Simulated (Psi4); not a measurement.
# HF/STO-3G run of S2F2 (Thio-thionyl fluoride)

Aim: the vertical electron affinity of S2F2 (Thio-thionyl fluoride) at HF/STO-3G, from 2 runs. 

The calculation is run with Psi4 1.11.

### Step 1. The system as given

S2F2 has 4 atoms, charge 0, and is taken as a singlet. As SMILES, `FS(F)=S`. The coordinates come from a PBE0-D4/def2-TZVP relaxation.

Bond lengths: F1–S2 1.606 Å, S2–F3 1.606 Å, S2–S4 1.859 Å. Angles: F1–S2–F3 92.0°, F1–S2–S4 107.9°, F3–S2–S4 107.9°.

### Step 2. Energy and gradient at HF/STO-3G

Input file f2s2.py:

```python
import psi4

psi4.set_memory(1600000000)
psi4.set_num_threads(1)
psi4.core.set_output_file('f2s2.out', False)

m = psi4.geometry("""
F      0.734930     0.336790     1.199050
S     -0.480890    -0.090070     0.240730
F      0.313460    -1.382440    -0.286190
S     -0.567510     1.135710    -1.153590
symmetry c1
""")

psi4.set_options({
    'basis': 'STO-3G',
    'reference': 'rhf',
    'puream': True,
    'e_convergence': 1e-09,
    'd_convergence': 1e-08,
    'scf_type': 'pk',
})

E, wfn = psi4.gradient('hf', return_wfn=True)
psi4.oeprop(wfn, 'QUADRUPOLE', 'WIBERG_LOWDIN_INDICES', 'LOWDIN_CHARGES', title='HF')
print('gradient / Eh bohr^-1')
print(E.np.round(6))
print(f'energy = {wfn.energy():.10f} Eh')
```

Command:

```sh
$ python f2s2.py
```

f2s2.out (excerpt; [...] marks lines left out):

```text
[...]
  Running in c1 symmetry.
[...]
  Nuclear repulsion =  240.671041710624763
[...]
  Multiplicity = 1
[...]
  Nalpha       = 25
  Nbeta        = 25
[...]
    Number of basis functions: 28
[...]
   @RHF iter   1:  -982.01714166029024   -9.40740e-01   1.69136e-02 DIIS/ADIIS
[...]
   @RHF iter  11:  -982.23488201136354   -5.22959e-12   8.99894e-09 DIIS
[...]
    Orbital Energies [Eh]
    ---------------------
    Doubly Occupied:
       1A    -91.068638     2A    -90.579890     3A    -25.969682
       4A    -25.969508     5A     -8.943955     6A     -8.514421
       7A     -6.576298     8A     -6.574909     9A     -6.571143
      10A     -6.147845    11A     -6.140301    12A     -6.139520
      13A     -1.583209    14A     -1.522299    15A     -1.029902
      16A     -0.765591    17A     -0.623391    18A     -0.622154
      19A     -0.573025    20A     -0.540510    21A     -0.502544
      22A     -0.476567    23A     -0.371515    24A     -0.223186
      25A     -0.207671
[...]
  @RHF Final Energy:  -982.23488201136354
   => Energetics <=
    Nuclear Repulsion Energy =            240.6710417106247633
    One-Electron Energy =               -1849.3364999353680105
    Two-Electron Energy =                 626.4305762133798225
    Total Energy =                       -982.2348820113635384
[...]
  -Total Gradient:
     Atom            X                  Y                   Z
    ------   -----------------  -----------------  -----------------
       1       -0.042945418306    -0.014448056072    -0.030606023986
       2        0.069130381138     0.045692039487    -0.072491258709
       3       -0.028981819815     0.042466583773     0.018567730057
       4        0.002796856979    -0.073710567188     0.084529552645
[...]
 Multipole Moments:
 ------------------------------------------------------------------------------------
     Multipole            Electronic (a.u.)      Nuclear  (a.u.)        Total (a.u.)
 ------------------------------------------------------------------------------------
 L = 1.  Multiply by 2.5417464519 to convert [e a0] to [Debye]
 Dipole X            :          1.0979470           -1.2613671           -0.1634201
 Dipole Y            :         -1.8719520            1.2580585           -0.6138935
 Dipole Z            :          1.8553011           -1.0982994            0.7570017
 Magnitude           :                                                    0.9882423
 L = 2.  Multiply by 1.3450342976 to convert [e a0^2] to [Debye ang]
 Quadrupole XX       :        -71.2955151           48.3175885          -22.9779266
 Quadrupole XY       :         37.3433376          -36.5190476            0.8242900
[...]
```

Standard output:

```text
gradient / Eh bohr^-1
[[-0.042945 -0.014448 -0.030606]
 [ 0.06913   0.045692 -0.072491]
 [-0.028982  0.042467  0.018568]
 [ 0.002797 -0.073711  0.08453 ]]
energy = -982.2348820114 Eh
```

It took 3.6 s on 1 thread of Intel Xeon at 2.70GHz, shared host; peak memory 0.18 GiB.

### Step 3. The doublet anion: a single-point energy at UHF/STO-3G

Input file job.in:

```
memory 1600 MB

molecule mol {
  -1 2
  F      0.734930     0.336790     1.199050
  S     -0.480890    -0.090070     0.240730
  F      0.313460    -1.382440    -0.286190
  S     -0.567510     1.135710    -1.153590
  units angstrom
  symmetry c1
  no_reorient
  no_com
}

set basis STO-3G
set reference uhf
set puream true
set e_convergence 1e-09
set d_convergence 1e-08
set scf_type pk
set maxiter 100

energy("scf")
print_variables()
```

Command:

```sh
$ psi4 -i job.in -o job.out -n 1
```

job.out (excerpt; [...] marks lines left out):

```text
[...]
  Running in c1 symmetry.
[...]
  Nuclear repulsion =  240.671041710624763
[...]
  Multiplicity = 2
[...]
  Nalpha       = 26
  Nbeta        = 25
[...]
    Number of basis functions: 28
[...]
   @UHF iter   1:  -981.87289621235357   -7.96495e-01   1.12306e-02 ADIIS/DIIS
[...]
   @UHF iter  16:  -981.98200589737803   -1.56888e-11   4.23362e-09 DIIS
[...]
   @S^2 Observed:                8.021200945E-01
[...]
    Orbital Energies [Eh]
    ---------------------
    Alpha Occupied:
       1A    -90.589915     2A    -90.198010     3A    -25.530656
       4A    -25.530479     5A     -8.491845     6A     -8.150810
       7A     -6.134246     8A     -6.122481     9A     -6.114812
      10A     -5.783334    11A     -5.778591    12A     -5.776518
      13A     -1.246979    14A     -1.193335    15A     -0.699385
      16A     -0.451150    17A     -0.355306    18A     -0.275355
      19A     -0.236176    20A     -0.190765    21A     -0.185545
      22A     -0.153469    23A     -0.039900    24A      0.032138
      25A      0.085268    26A      0.234744
    Alpha Virtual:
[...]
  @UHF Final Energy:  -981.98200589737803
   => Energetics <=
    Nuclear Repulsion Energy =            240.6710417106247633
    One-Electron Energy =               -1867.9134224875697328
    Two-Electron Energy =                 645.2603748795670526
    Total Energy =                       -981.9820058973780306
  UHF NO Occupations:
  HONO-2 :   24  A 1.9993981
  HONO-1 :   25  A 1.9742091
[...]
 Multipole Moments:
 ------------------------------------------------------------------------------------
     Multipole            Electronic (a.u.)      Nuclear  (a.u.)        Total (a.u.)
 ------------------------------------------------------------------------------------
 L = 1.  Multiply by 2.5417464519 to convert [e a0] to [Debye]
 Dipole X            :         14.1680778          -13.8684922            0.2995856
 Dipole Y            :        -14.7468523           13.8316425           -0.9152098
 Dipole Z            :         13.0499495          -12.0753877            0.9745617
 Magnitude           :                                                    1.3700843
[...]
```

It took 2.5 s on 1 thread of Intel Xeon at 2.70GHz, shared host; peak memory 0.18 GiB.

### Step 4. Outcome

At HF/STO-3G:

| quantity | value |
| --- | --- |
| singlet S2F2: total energy | -982.23488 Eh |
| singlet S2F2: dipole moment | 2.51 D |
| singlet S2F2: HOMO energy | -5.65 eV |
| singlet S2F2: LUMO energy | 7.63 eV |
| singlet S2F2: HOMO–LUMO gap | 13.28 eV |
| singlet S2F2: largest force on an atom | 5.769 eV/Å |
| doublet anion: total energy | -981.98201 Eh |
| doublet anion: HOMO energy (highest over α and β) | 6.39 eV |
| doublet anion: LUMO energy (lowest over α and β) | 18.42 eV |
| doublet anion: ⟨S²⟩ | 0.802 |
| vertical electron affinity (to the doublet anion) | -6.881 eV |

What this shows: The anion lies 6.88 eV (664 kJ/mol) above the neutral: the electron isn't bound at this level, and such a value depends on the basis. Without diffuse functions anions come out too high. Hartree–Fock misses the correlation that binds many anions. The largest force (singlet S2F2) is 5.77 eV/Å: the shape isn't a stationary point for this species at this level. In a minimal basis such a difference can be off by several eV, whatever the method. The HOMO (doublet anion) lies at positive energy, 6.39 eV: the electron is unbound at this level or held by a compact basis; values depend on the basis.
